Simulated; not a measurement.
# NH− (doublet): inputs that go wrong at distance N1–H2 = 1.958 Å

2 inputs are run for NH− (doublet) as typed; the log has to tell whether the result can be used and what must change.

Method: the settings change from run to run; program: unnamed code, Gaussian basis.

24 further runs of the same task are left out: 18 that didn't finish, 6 set aside as unsound or not needed.

## (1) What is computed

The geometry derives from a PBE0/def2-TZVPD stationary point (not a proven minimum). One bond is set to the value named and the two fragments are kept rigid.

2 atoms, charge -1, spin multiplicity 2.

Atoms are counted from 1 here; the program's logs count them from 0.

No contacts short enough for the rule that draws bonds.

Coordinates:

```
atom    x (Å)    y (Å)    z (Å)
  N1  0.00000  0.00000  0.00000
  H2  0.00000  0.00000  1.95800
```

## (2) Attempt 1

File in.yaml:

```yaml
crystal:
  periodic: [false, false, false]
  atoms:
    - {symbol: N, position_ang: [0.000000, 0.000000, 0.000000]}
    - {symbol: H, position_ang: [0.000000, 0.000000, 1.958000]}
basis:
  gaussian: {orbitals: "6-31++G**"}
total_charge: -1
magnetization: {spin_polarized: false, initial_magnetization: 2}
correlation: {method: sc_nevpt2, electrons: outside_noble_gas, active_space: {window: {electrons: 1, orbitals: 9}}}
```

Command:

```
$ dft run in.yaml --threads 1 --pin off --events-out ev --progress --plain --max-ram 2393MiB
```

The program printed:

```text
Error: a molecule whose nuclei and cores have a total charge of 8 cannot have a net charge of -1 together with 2 unpaired electrons
```

It took 0.03 s on 1 thread of Arm Neoverse V1, shared host.

**Diagnosis.** The run was refused. The number of unpaired electrons doesn't fit the electron count. Cure: make charge and initial_magnetization agree.

## (3) Attempt 2

File in.yaml:

```yaml
crystal:
  periodic: [false, false, false]
  atoms:
    - {symbol: N, position_ang: [0.000000, 0.000000, 0.000000]}
    - {symbol: H, position_ang: [0.000000, 0.000000, 1.958000]}
basis:
  gaussian: {orbitals: STO-3G}
total_charge: -1
magnetization: {spin_polarized: false, initial_magnetization: 1}
hamiltonian: {xc: pbe}
correlation: {active_space: {window: {electrons: 3, orbitals: 3}}}
```

Launched as before.

The program printed:

```text
Error: invalid value for `correlation.active_space`: it starts from restricted Hartree–Fock orbitals; set hamiltonian.xc: hf without magnetization.spin_polarized
```

Wall time 0.03 s (1 thread of Arm Neoverse V1, shared host).

What is wrong: The run was refused. An active space is asked on a functional's orbitals. To mend it, start from Hartree-Fock.

## (4) Summary

```
attempt                  level    ended                                                            cause    time
      1  NEVPT2(1,9)/6-31++G**  refused  the number of unpaired electrons doesn't fit the electron count  0.03 s
      2     CASSCF(3,3)/STO-3G  refused              an active space is asked on a functional's orbitals  0.03 s
```

2 refused.
